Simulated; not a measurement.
**Cohesive energies: r2SCAN from PBE**

Each row is free atoms less the crystal, per atom. Values in eV/atom. Rows that turn metallic or change their spin order or moment between the two levels are left out.

All numbers come from an electronic-structure code, plane waves with PAW, its PAW set soft_1, cutoff 420 eV, 500 eV for r2SCAN. The structures are at rest with PBE; other levels are single points on them. Neutral cells; Fermi-Dirac smearing of at most 0.10 eV in the solids, energies taken to zero width. The lattices are those relaxed with PBE, so at other levels the solids can be strained, which adds to the spread. A dispersion term (D3(BJ), or D4 for r2SCAN) was computed beside these levels and is taken off wherever the name lacks it. Nuclei at rest; no vibrational terms. Spin-orbit coupling is left out.

```csv
system,spin state with PBE,PBE,r2SCAN
1. Zn (hcp),solids without spin,1.10,1.46
2. Au (fcc),Au (atom): doublet,3.05,3.42
3. Os (hcp),Os (atom): quintet,8.41,8.11
4. Hf (hcp),Hf (atom): triplet,6.41,…
5. Ta (bcc),Ta (atom): quartet,8.13,7.95
6. Ir (fcc),Ir (atom): quartet,7.34,7.12
7. Re (hcp),Re (atom): sextet,7.83,7.53
```

Q: Use a least-squares line through the complete rows, the r2SCAN value on the PBE value, to estimate the missing value.

A: With x = the PBE value and y = the r2SCAN value, the six complete rows give Σx = 35.86, Σy = 35.59, Σx² = 262.5220, Σxy = 256.0963. The slope is b = (nΣxy − ΣxΣy)/(nΣx² − (Σx)²) = 0.900 and the intercept a = (Σy − bΣx)/n = 0.553 eV/atom. The fitted rows themselves scatter about the line by 0.08 eV/atom (root mean square; median size 0.07), most for row 2 (0.12). For row 4, x = 6.41 gives y = 0.553 + (0.900) × (6.41) = 6.32 eV/atom. The run itself gives 6.35 eV/atom, so the line misses by 0.03 eV/atom.
